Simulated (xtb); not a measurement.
# C3H4F2 (SMILES C/C(F)=C\F): GFN0-xTB

Aim: the vertical singlet–triplet gap of C3H4F2 at GFN0-xTB, from 2 runs. 

Program for the calculation: xtb 6.7.1.

10 further runs of the same task are left out: 10 set aside as unsound or not needed.

## 1. Starting point

C3H4F2 has 9 atoms, charge 0, and is taken as a singlet. As SMILES, `C/C(F)=C\F`. The shape is that of a GFN2-xTB optimisation.

Bond lengths: C1–C2 1.490 Å, C2–F3 1.350 Å, C2–C4 1.325 Å, C4–F5 1.342 Å, C1–H6 1.089 Å, C1–H7 1.086 Å, C1–H8 1.088 Å, C4–H9 1.078 Å. Some angles: C1–C2–F3 115.2°, C1–C2–C4 127.6°, F3–C2–C4 117.2°, C2–C4–F5 120.6°, C2–C1–H6 110.4°, C2–C1–H7 109.4°, C2–C1–H8 110.4°, C2–C4–H9 125.7°, F5–C4–H9 113.8°, H6–C1–H7 109.3°.

## 2. Energy and gradient at GFN0-xTB

File mol.coord:

```
$coord
     -0.117087430682     -1.631060412687     -1.446264094960  c
      0.733062558265      0.032276522209      0.661668705276  c
      2.848799927396     -0.732779099346      1.864687253474  f
     -0.341473510720      2.143440754118      1.470169130436  c
     -2.448253578020      3.023599593924      0.366587970916  f
     -2.018473165497     -2.329370907520     -1.086138987390  h
      1.166811395650     -3.222776727459     -1.621214939578  h
     -0.148381295306     -0.584737954743     -3.216861884689  h
      0.324976201652      3.301427128766      3.007366846513  h
$end
```

Launch:

```bash
$ xtb mol.coord --grad --gfn 0 --parallel 1 | tee mol.out
```

The log of the run:

```text
* xtb version 6.7.1
[...]
          :  # basis functions                  28          :
[...]
          :  # electrons                        30          :
[...]
 Zeroth order Hamiltonian       ...        0 min,  0.000 sec ( 16.608%)
[...]
         ::                     SUMMARY                     ::
         :::::::::::::::::::::::::::::::::::::::::::::::::::::
         :: total energy             -16.252604596206 Eh    ::
         :: gradient norm              0.030665686841 Eh/a0 ::
         :: HOMO-LUMO gap              4.531936604271 eV    ::
         ::.................................................::
         :: H0 energy                -16.344132970697 Eh    ::
         :: repulsion energy           0.172624750619 Eh    ::
         :: electrostat energy        -0.053577340050 Eh    ::
         :: -> Gsolv                   0.000000000000 Eh    ::
         ::    -> Gsasa                0.000000000000 Eh    ::
         ::    -> Gshift               0.000000000000 Eh    ::
         :: dispersion energy         -0.001761793733 Eh    ::
         :: short-range corr.         -0.025757242343 Eh    ::
         :: add. restraining           0.000000000000 Eh    ::
         :: total charge               0.000000000000 e     ::
         :::::::::::::::::::::::::::::::::::::::::::::::::::::
[...]
        15        2.0000           -0.3964956             -10.7892 (HOMO)
        16                         -0.2299500              -6.2573 (LUMO)
[...]
     #   Z          covCN         q      C6AA      α(0)
     1   6          3.755    -0.399    32.696     8.251
     2   6          2.745     0.217    24.745     8.119
     3   9          0.790    -0.233    11.626     3.928
     4   6          2.698     0.029    28.877     8.767
     5   9          0.787    -0.218    11.471     3.901
     6   1          0.925     0.162     1.316     1.794
     7   1          0.925     0.169     1.270     1.762
     8   1          0.925     0.162     1.316     1.794
     9   1          0.926     0.111     1.684     2.029
[...]
     #   Z sym  total        # sym  WBO       # sym  WBO       # sym  WBO
 ---------------------------------------------------------------------------
     1   6      3.979 --     2      1.014     7      0.981     6      0.969
                             8      0.969
     2   6      3.852 --     4      1.819     1      1.014     3      0.941
     3   9      1.077 --     2      0.941
     4   6      3.858 --     2      1.819     9      0.963     5      0.953
     5   9      1.090 --     4      0.953
     6   1      0.987 --     1      0.969
     7   1      0.989 --     1      0.981
     8   1      0.987 --     1      0.969
     9   1      1.008 --     4      0.963
 ---------------------------------------------------------------------------
[...]
          | TOTAL ENERGY              -16.252604596206 Eh   |
          | GRADIENT NORM               0.030665686841 Eh/α |
          | HOMO-LUMO GAP               4.531936604271 eV   |
           -------------------------------------------------
[...]
```

Standard error:

```text
normal termination of xtb
```

It took 0.022 s on 1 thread of Arm Neoverse V1, shared host.

## 3. The triplet, same level

File input.xyz:

```xyz
9

C     -0.06196    -0.86312    -0.76533
C      0.38792     0.01708     0.35014
F      1.50752    -0.38777     0.98675
C     -0.18070     1.13426     0.77798
F     -1.29556     1.60002     0.19399
H     -1.06813    -1.23265    -0.57476
H      0.61745    -1.70542    -0.85791
H     -0.07852    -0.30943    -1.70229
H      0.17197     1.74704     1.59143
```

Launch:

```bash
$ xtb input.xyz --gfn 0 --grad -u 2 | tee xtb.out
```

The log of the run:

```text
* xtb version 6.7.1
[...]
          :  # basis functions                  28          :
[...]
          :  # electrons                        30          :
[...]
 Zeroth order Hamiltonian       ...        0 min,  0.000 sec ( 16.062%)
[...]
         ::                     SUMMARY                     ::
         :::::::::::::::::::::::::::::::::::::::::::::::::::::
         :: total energy             -16.086058990604 Eh    ::
         :: gradient norm              0.263259868205 Eh/a0 ::
         :: HOMO-LUMO gap              2.255083530851 eV    ::
         ::.................................................::
         :: H0 energy                -16.177587365100 Eh    ::
         :: repulsion energy           0.172624750623 Eh    ::
         :: electrostat energy        -0.053577340050 Eh    ::
         :: -> Gsolv                   0.000000000000 Eh    ::
         ::    -> Gsasa                0.000000000000 Eh    ::
         ::    -> Gshift               0.000000000000 Eh    ::
         :: dispersion energy         -0.001761793733 Eh    ::
         :: short-range corr.         -0.025757242343 Eh    ::
         :: add. restraining           0.000000000000 Eh    ::
         :: total charge              -0.000000000000 e     ::
         :::::::::::::::::::::::::::::::::::::::::::::::::::::
[...]
        16        1.0000           -0.2299500              -6.2573 (HOMO)
        17                         -0.1470772              -4.0022 (LUMO)
[...]
     #   Z          covCN         q      C6AA      α(0)
     1   6          3.755    -0.399    32.696     8.251
     2   6          2.745     0.217    24.745     8.119
     3   9          0.790    -0.233    11.626     3.928
     4   6          2.698     0.029    28.877     8.767
     5   9          0.787    -0.218    11.471     3.901
     6   1          0.925     0.162     1.316     1.794
     7   1          0.925     0.169     1.270     1.762
     8   1          0.925     0.162     1.316     1.794
     9   1          0.926     0.111     1.684     2.029
[...]
          | TOTAL ENERGY              -16.086058990604 Eh   |
          | GRADIENT NORM               0.263259868205 Eh/α |
          | HOMO-LUMO GAP               2.255083530851 eV   |
           -------------------------------------------------
[...]
```

Standard error:

```text
normal termination of xtb
```

Run time: 0.022 s. Hardware: 1 thread of Arm Neoverse V1, shared host.

## 4. Summary of results

At GFN0-xTB:

| quantity | value |
| --- | --- |
| singlet: total energy | -16.25260 Eh |
| singlet: dipole moment | 0.69 D |
| singlet: HOMO energy | -10.79 eV |
| singlet: LUMO energy | -6.26 eV |
| singlet: HOMO–LUMO gap | 4.53 eV |
| singlet: dispersion energy | -4.63 kJ/mol |
| singlet: largest force on an atom | 1.034 eV/Å |
| singlet: mean polarisability (D4 model) | 40.3 bohr³ |
| triplet: total energy | -16.08606 Eh |
| triplet: dipole moment | 0.47 D |
| triplet: HOMO energy (partly filled) | -6.26 eV |
| triplet: LUMO energy | -4.00 eV |
| triplet: dispersion energy | -4.63 kJ/mol |
| triplet: largest force on an atom | 9.571 eV/Å |
| triplet: mean polarisability (D4 model) | 40.3 bohr³ |
| vertical energy of the triplet above the singlet | 4.532 eV |

The method runs without spin polarisation, so open shells lack the exchange term that lowers high spin: such gaps come out too high and can have the wrong sign. The largest force (singlet) is 1.03 eV/Å: the shape isn't a stationary point for this species at this level. At this shape the triplet lies 4.53 eV (105 kcal/mol) above the singlet.
